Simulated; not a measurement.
`C=C1CC1F` + H₂ → `C=C1CC1` + H–F at 400 K and 1 bar (hydrogenolysis of a C–F bond).

Computed with an electronic-structure code on PBE0-D4/def2-TZVP structures; ΔE is electronic, products minus reactants. CCSD(T)/CBS adds triple-zeta CCSD(T) − MP2 to the extrapolated MP2 energy (def2 sets, frozen cores). This one scheme is used for every species.

| species | CCSD(T)/CBS energy (Eh) | H − E (kJ/mol) | S (J/(mol·K)) |
| --- | --- | --- | --- |
| `C=C1CC1F` | -254.92292 | 229.1 | 323.1 |
| H₂ | -1.17544 | 38.0 | 139.0 |
| `C=C1CC1` | -155.74625 | 246.2 | 293.3 |
| H–F | -100.39570 | 36.5 | 182.2 |

H − E and S are ideal-gas, rigid-rotor, harmonic terms from PBE0-D4/def2-TZVP, for one conformer and one mirror image of each species. For small species the MP2-based limit differs from directly extrapolated CCSD(T) by up to some mEh (0.8 for H₂); such offsets cancel only in part. 1 Eh = 2625.50 kJ/mol, R = 8.31446 J/(mol·K).

Task: By hand: ΔE, ΔH, ΔS and ΔG.

Result: ΔE = (-155.74625) + (-100.39570) − (-254.92292) − (-1.17544) = -0.04359 Eh = -114.4 kJ/mol. Δ(H − E) = 246.2 + 36.5 − 229.1 − 38.0 = 15.6, so ΔH = -98.8 kJ/mol. ΔS = 293.3 + 182.2 − 323.1 − 139.0 = 13.4 J/(mol·K). ΔG = -98.8 − 400 × (13.4)/1000 = -104.2 kJ/mol.

Task: By hand: the equilibrium constant, and the temperature at which ΔG would vanish if ΔH and ΔS stayed fixed.

Result: log₁₀ K = −ΔG/(RT ln 10) = 13.6. ΔH and −TΔS have one sign here, so there is no such temperature.

The number of gas molecules stays the same, so ΔS is small and ΔH decides. A doubt of 5 kJ/mol in ΔE shifts log₁₀ K by 0.7 here. Other conformers and mirror images would add mixing entropy, several J/(mol·K) or more a flexible species. These are equilibria of isolated gas molecules and say nothing of rates. Largest T1 diagnostic: 0.011 (customary marks: 0.02 for closed shells, 0.045 for open ones).

Wall-clock times of runs on species here (2 to 10 atoms): PBE0-D4/def2-TZVP relaxation (4 runs), 0.15 to 51 s each; PBE0-D4/def2-TZVP vibrational analysis (4 runs), 0.15 s to 4.7 min each. They ran on 2 to 4 threads of Arm Neoverse V1 or Intel Xeon Platinum 8259CL (where recorded). Some hosts were shared, and the program was a development build.
